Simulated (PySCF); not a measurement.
Positional isomers: propene methyl. Gas-phase values, no solvent. One relaxed conformer stands for each flexible species; it need not be the lowest. Strings in code marks are SMILES.

The vertical ionisation energy (Delta-SCF) from two functionals at the same geometries (PBE0-D3(BJ)/def2-TZVP), both in PySCF: PBE-D3(BJ)/def2-TZVP and M06-2X/def2-TZVP. Delta-SCF ions had no search for a lower state. 

| species | M06-2X/def2-TZVP (eV) |
|---|---|
| `CC(C)=C` | 9.33 |
| `C=CCC` (C–C–C–C torsion 120°) | 9.71 |
| `C/C=C/C` | 9.21 |

Task: What does PBE-D3(BJ)/def2-TZVP give for each?

Result: 
- `CC(C)=C`: 9.20
- `C=CCC` (C–C–C–C torsion 120°): 9.58
- `C/C=C/C`: 9.02
Over these rows, drawn at random from the members with no instability flagged (it was tested for open shells, ions and some series alone), PBE minus M06-2X: mean -0.15 eV, from -0.19 eV to -0.13 eV.
